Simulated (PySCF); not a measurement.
**One molecule, a ladder of functionals, a line**

Molecule: `InChI=1S/C5H9F/c1-5(2)3-4-6/h3-5H,1-2H3/b4-3+`.

Atom-mapped SMILES (the numbers label the heavy atoms): `[CH3:1][CH:2]([CH3:3])/[CH:4]=[CH:5]/[F:6]` (H(Xn): hydrogen on atom n).

GIAO shieldings (ppm, equivalent atoms averaged) in PySCF 2.14 on the PBE0-D3(BJ)/def2-SVP geometry, basis pcSseg-1, gas phase, non-relativistic:

| functional | exact exchange (%) | σ(C2) | σ(F6) |
| --- | --- | --- | --- |
| BLYP | 0 | 141.9 | 274.3 |
| BP86 | 0 | 147.8 | 276.2 |
| PBE | 0 | 148.1 | 273.1 |
| B3LYP | 20 | 148.1 | 295.8 |
| PBE0 | 25 | 155.0 | 299.1 |
| mPW1PW91 | 25 | 154.2 | 300.0 |
| HF | 100 | 166.7 | 356.0 |

Question: Fit each shielding as a line in the percentage of exact exchange.

Answer: σ(C2) = 146.6 + 0.21 x (rms 2.7 ppm); σ(F6) = 276.6 + 0.81 x (rms 2.5 ppm). The functionals also differ in their semilocal parts, which the line can't hold; Hartree–Fock has no correlation at all.

Question: What does the line predict for BHandHLYP (50 %), and what does the run give?

Answer: σ(C2): 157.1 predicted, 155.6 computed; σ(F6): 317.1 predicted, 322.4 computed ppm.

Wall time of the runs with 15 atoms in the input: HF/pcSseg-1 NMR shielding, 5.7 s; PBE0/pcSseg-1 NMR shielding, 13 s; B3LYP/pcSseg-1 NMR shielding, 13 s; BHandHLYP/pcSseg-1 NMR shielding, 14 s; BLYP/pcSseg-1 NMR shielding, 20 s; BP86/pcSseg-1 NMR shielding, 20 s. They ran on one thread (processor not recorded). Each time covers all that its run computed.
